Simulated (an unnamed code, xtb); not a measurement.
**A geometry optimisation of C4H8F+ with r2SCAN-D4/def2-SVP**

The starting geometry of this gas-phase singlet was built from a drawn formula by distance geometry and a force field; its bonds are those of `CC(C)[CH+]F`.

```json
{"atom": "C", "x (Å)": "-0.6286", "y (Å)": "-0.7197", "z (Å)": "0.4450"}
{"atom": "C", "x (Å)": "0.7017", "y (Å)": "-1.4572", "z (Å)": "0.3155"}
{"atom": "C", "x (Å)": "1.3316", "y (Å)": "-1.2011", "z (Å)": "-1.0384"}
{"atom": "C", "x (Å)": "0.4230", "y (Å)": "-2.9492", "z (Å)": "0.5652"}
{"atom": "F", "x (Å)": "0.2063", "y (Å)": "-3.7778", "z (Å)": "-0.4521"}
{"atom": "H", "x (Å)": "-1.3798", "y (Å)": "-0.9480", "z (Å)": "-0.3265"}
{"atom": "H", "x (Å)": "-0.4302", "y (Å)": "0.3877", "z (Å)": "0.2925"}
{"atom": "H", "x (Å)": "-1.1065", "y (Å)": "-0.8451", "z (Å)": "1.4234"}
{"atom": "H", "x (Å)": "1.3559", "y (Å)": "-1.1704", "z (Å)": "1.1135"}
{"atom": "H", "x (Å)": "1.5504", "y (Å)": "-0.1579", "z (Å)": "-1.1332"}
{"atom": "H", "x (Å)": "2.2722", "y (Å)": "-1.7959", "z (Å)": "-1.0667"}
{"atom": "H", "x (Å)": "0.7111", "y (Å)": "-1.5651", "z (Å)": "-1.8737"}
{"atom": "H", "x (Å)": "0.1201", "y (Å)": "-3.3228", "z (Å)": "1.5313"}
```

Problem. Predict what becomes of its bonds when it is optimised with r2SCAN-D4/def2-SVP.

Solution. It keeps its bonds, and is `CC(C)[CH+]F`.

The energy falls by 0.64 eV over 13 steps:

```
step  E − E(last) (eV)
   1             0.642
   2             0.385
   4             0.081
   5             0.029
   6             0.023
   8             0.006
   9             0.002
  10             0.000
  12             0.000
  13             0.000
```

Final geometry (Å):

```
atom    x (Å)    y (Å)    z (Å)
   C  -0.6666  -0.8521   0.4720
   C   0.8238  -1.4937   0.2882
   C   1.4278  -1.2125  -1.0717
   C   0.2900  -2.7774   0.5524
   F  -0.0491  -3.5528  -0.3969
   H  -1.3649  -1.1982  -0.3023
   H  -0.4428   0.2153   0.3057
   H  -1.0918  -0.9638   1.4785
   H   1.3988  -1.1220   1.1519
   H   1.6205  -0.1361  -1.1725
   H   2.3865  -1.7421  -1.1748
   H   0.7627  -1.5269  -1.8887
   H   0.0323  -3.1599   1.5540
```

From the same start GFN2-xTB ends elsewhere, at `C[CH+][C@@H](C)F`.

No frequencies were run, so the end isn't proven a minimum. Run with the unnamed code, 30 s on 2 threads of Intel(R) Xeon(R) Processor @ 2.70GHz, with other jobs on the host.
